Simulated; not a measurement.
The input, for the program:

```yaml
crystal:
  periodic: [false, false, false]
  atoms:
    - {symbol: In, position_ang: [0.000000, 0.003647, -0.000094]}
    - {symbol: H, position_ang: [0.000000, 2.355486, -0.069082]}
    - {symbol: H, position_ang: [0.000000, -1.412092, -0.883046]}
    - {symbol: H, position_ang: [0.000000, -1.358833, 0.962794]}
basis:
  gaussian: {orbitals: def2-SVP, point_charges: [{charge: 0.50, position_ang: [3.500, -0.903, -0.199]}]}
total_charge: 1
magnetization: {spin_polarized: false, initial_magnetization: 1}
correlation: {active_space: {window: {electrons: 1, orbitals: 2}}}
```

```sh
$ dft run in.yaml --threads 1 --pin off --events-out ev --progress --plain --max-ram 2393MiB
```

(1) Roughly how long does this take on 1 thread of Arm Neoverse V2, shared host, and how much host memory?

```
492 factors; integrals over basis functions are off by at most 1.3e-3 eV
mean field evaluation 1: about -5181.0709 eV, gradient 6.6e0 eV
mean field evaluation 2: about -5181.0910 eV, gradient 6.7e0 eV
mean field evaluation 4: about -5181.4369 eV, gradient 5.0e-1 eV
mean field evaluation 8: about -5181.4375 eV, gradient 6.4e-4 eV
mean field evaluation 16: about -5181.3772 eV, gradient 8.7e-1 eV
mean field evaluation 32: about -5180.4474 eV, gradient 2.6e-1 eV
mean field -5181.43746139 eV, -190.4143146017 hartree, gradient 4.4e-6 eV, S^2 0.750000; 4 other end points of the search recorded, 0 dependent functions left out
reference -5181.43746139 eV, -190.4143146017 hartree; 12, 11 occupied and 29, 30 virtual orbitals, 492 factors
state -5181.43746139 eV, -190.4143146017 hartree
Total energy: -5181.43746139 eV, -190.4143146017 hartree
```

Results:

(1) 0.93 s wall and 0.07 GiB.
